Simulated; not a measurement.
Input (B3LYP-D3(BJ)/def2-TZVP):

Input:
```yaml
crystal:
  periodic: [false, false, false]
  atoms:
    - {symbol: N, position_ang: [-0.00000000, -0.00000000, -0.67553048]}
    - {symbol: O, position_ang: [0.00000000, 0.00000000, 0.59108917]}
basis:
  gaussian:
    orbitals: def2-TZVP
hamiltonian:
  xc: b3lyp
  dispersion: d3bj
total_charge: -1
magnetization: {spin_polarized: true, initial_magnetization: 2}
phonons: {temperatures: {t_min: 298.15, t_max: 298.15, t_step: 100}}
```

Output:

```
WARN dft: RAYON_NUM_THREADS=1 ignored (pool sized by the plan → 1); use --threads N
Functional definition: B3LYP
integrals: 0.01 GiB planned
306 factors; their error is unknown
mean field: 0.13 GiB planned
mean field evaluation 1: about -3533.1339 eV, gradient 2.7e1 eV
mean field evaluation 2: about -3525.9694 eV, gradient 5.7e1 eV
mean field evaluation 4: about -3536.0012 eV, gradient 3.6e0 eV
mean field evaluation 8: about -3536.0594 eV, gradient 1.6e-1 eV
mean field evaluation 16: about -3536.0594 eV, gradient 8.8e-6 eV
mean field -3536.05943771 eV, -129.9477875088 hartree, gradient 8.8e-6 eV, S^2 2.009810; 0 other end points of the search recorded, 0 dependent functions left out
the calculation of the forces begins
reference -3536.05956485 eV, -129.9477921810 hartree; 9, 7 occupied and 53, 55 virtual orbitals, 306 factors
these checks for a lower state are left out or cut short: stability, starts, cluster_reference, orbital_swaps, neighbouring_geometries, increment
integrals: 0.01 GiB planned
306 factors; their error is unknown
mean field: 0.13 GiB planned
mean field -3536.05943771 eV, -129.9477875087 hartree, gradient 1.7e-6 eV, S^2 2.009810; 0 other end points of the search recorded, 0 dependent functions left out
the calculation of the forces begins
reference -3536.05956485 eV, -129.9477921809 hartree; 9, 7 occupied and 53, 55 virtual orbitals, 306 factors
these checks for a lower state are left out or cut short: stability, starts, cluster_reference, orbital_swaps, neighbouring_geometries, increment
integrals: 0.01 GiB planned
306 factors; their error is unknown
mean field: 0.13 GiB planned
mean field evaluation 32: about -3536.0594 eV, gradient 1.7e-6 eV
mean field -3536.05943771 eV, -129.9477875087 hartree, gradient 1.7e-6 eV, S^2 2.009810; 0 other end points of the search recorded, 0 dependent functions left out
the calculation of the forces begins
reference -3536.05956485 eV, -129.9477921809 hartree; 9, 7 occupied and 53, 55 virtual orbitals, 306 factors
these checks for a lower state are left out or cut short: stability, starts, cluster_reference, orbital_swaps, neighbouring_geometries, increment
integrals: 0.01 GiB planned
306 factors; their error is unknown
mean field: 0.13 GiB planned
mean field -3536.05943771 eV, -129.9477875087 hartree, gradient 1.7e-6 eV, S^2 2.009810; 0 other end points of the search recorded, 0 dependent functions left out
the calculation of the forces begins
reference -3536.05956485 eV, -129.9477921809 hartree; 9, 7 occupied and 53, 55 virtual orbitals, 306 factors
these checks for a lower state are left out or cut short: stability, starts, cluster_reference, orbital_swaps, neighbouring_geometries, increment
integrals: 0.01 GiB planned
306 factors; their error is unknown
mean field: 0.13 GiB planned
mean field -3536.05943771 eV, -129.9477875087 hartree, gradient 1.7e-6 eV, S^2 2.009810; 0 other end points of the search recorded, 0 dependent functions left out
the calculation of the forces begins
reference -3536.05956485 eV, -129.9477921809 hartree; 9, 7 occupied and 53, 55 virtual orbitals, 306 factors
these checks for a lower state are left out or cut short: stability, starts, cluster_reference, orbital_swaps, neighbouring_geometries, increment
integrals: 0.01 GiB planned
306 factors; their error is unknown
mean field: 0.13 GiB planned
mean field -3536.05926184 eV, -129.9477810456 hartree, gradient 1.7e-6 eV, S^2 2.009770; 0 other end points of the search recorded, 0 dependent functions left out
the calculation of the forces begins
reference -3536.05938902 eV, -129.9477857195 hartree; 9, 7 occupied and 53, 55 virtual orbitals, 306 factors
these checks for a lower state are left out or cut short: stability, starts, cluster_reference, orbital_swaps, neighbouring_geometries, increment
integrals: 0.01 GiB planned
306 factors; their error is unknown
mean field: 0.13 GiB planned
mean field evaluation 64: about -3536.0593 eV, gradient 1.7e-6 eV
mean field -3536.05925959 eV, -129.9477809628 hartree, gradient 1.7e-6 eV, S^2 2.009849; 0 other end points of the search recorded, 0 dependent functions left out
the calculation of the forces begins
reference -3536.05938668 eV, -129.9477856334 hartree; 9, 7 occupied and 53, 55 virtual orbitals, 306 factors
these checks for a lower state are left out or cut short: stability, starts, cluster_reference, orbital_swaps, neighbouring_geometries, increment
integrals: 0.01 GiB planned
306 factors; their error is unknown
mean field: 0.13 GiB planned
mean field -3536.05943771 eV, -129.9477875087 hartree, gradient 1.7e-6 eV, S^2 2.009810; 0 other end points of the search recorded, 0 dependent functions left out
the calculation of the forces begins
reference -3536.05956485 eV, -129.9477921809 hartree; 9, 7 occupied and 53, 55 virtual orbitals, 306 factors
these checks for a lower state are left out or cut short: stability, starts, cluster_reference, orbital_swaps, neighbouring_geometries, increment
integrals: 0.01 GiB planned
306 factors; their error is unknown
mean field: 0.13 GiB planned
mean field -3536.05943771 eV, -129.9477875087 hartree, gradient 1.7e-6 eV, S^2 2.009810; 0 other end points of the search recorded, 0 dependent functions left out
the calculation of the forces begins
reference -3536.05956485 eV, -129.9477921809 hartree; 9, 7 occupied and 53, 55 virtual orbitals, 306 factors
these checks for a lower state are left out or cut short: stability, starts, cluster_reference, orbital_swaps, neighbouring_geometries, increment
integrals: 0.01 GiB planned
306 factors; their error is unknown
mean field: 0.13 GiB planned
mean field -3536.05943771 eV, -129.9477875087 hartree, gradient 1.7e-6 eV, S^2 2.009810; 0 other end points of the search recorded, 0 dependent functions left out
the calculation of the forces begins
reference -3536.05956485 eV, -129.9477921809 hartree; 9, 7 occupied and 53, 55 virtual orbitals, 306 factors
these checks for a lower state are left out or cut short: stability, starts, cluster_reference, orbital_swaps, neighbouring_geometries, increment
integrals: 0.01 GiB planned
306 factors; their error is unknown
mean field: 0.13 GiB planned
mean field evaluation 96: about -3536.0594 eV, gradient 1.7e-6 eV
mean field -3536.05943771 eV, -129.9477875087 hartree, gradient 1.7e-6 eV, S^2 2.009810; 0 other end points of the search recorded, 0 dependent functions left out
the calculation of the forces begins
reference -3536.05956485 eV, -129.9477921809 hartree; 9, 7 occupied and 53, 55 virtual orbitals, 306 factors
these checks for a lower state are left out or cut short: stability, starts, cluster_reference, orbital_swaps, neighbouring_geometries, increment
integrals: 0.01 GiB planned
306 factors; their error is unknown
mean field: 0.13 GiB planned
mean field -3536.05925959 eV, -129.9477809628 hartree, gradient 1.7e-6 eV, S^2 2.009849; 0 other end points of the search recorded, 0 dependent functions left out
the calculation of the forces begins
reference -3536.05938668 eV, -129.9477856334 hartree; 9, 7 occupied and 53, 55 virtual orbitals, 306 factors
these checks for a lower state are left out or cut short: stability, starts, cluster_reference, orbital_swaps, neighbouring_geometries, increment
integrals: 0.01 GiB planned
306 factors; their error is unknown
mean field: 0.13 GiB planned
mean field -3536.05926184 eV, -129.9477810456 hartree, gradient 1.7e-6 eV, S^2 2.009770; 0 other end points of the search recorded, 0 dependent functions left out
the calculation of the forces begins
reference -3536.05938902 eV, -129.9477857195 hartree; 9, 7 occupied and 53, 55 virtual orbitals, 306 factors
Total energy: -3536.07533643 eV, -129.9483717758 hartree
Atom 0 at    -0.000000    -0.000000    -0.675530 Å, force     0.000000     0.000000     0.000969 eV/Å
Atom 1 at     0.000000     0.000000     0.591089 Å, force    -0.000000    -0.000000    -0.000969 eV/Å
Dipole moment:    -0.000000     0.000000     0.164368 e Å
Vibrations: 1436.09 cm⁻¹, zero-point energy 0.089026 eV
```
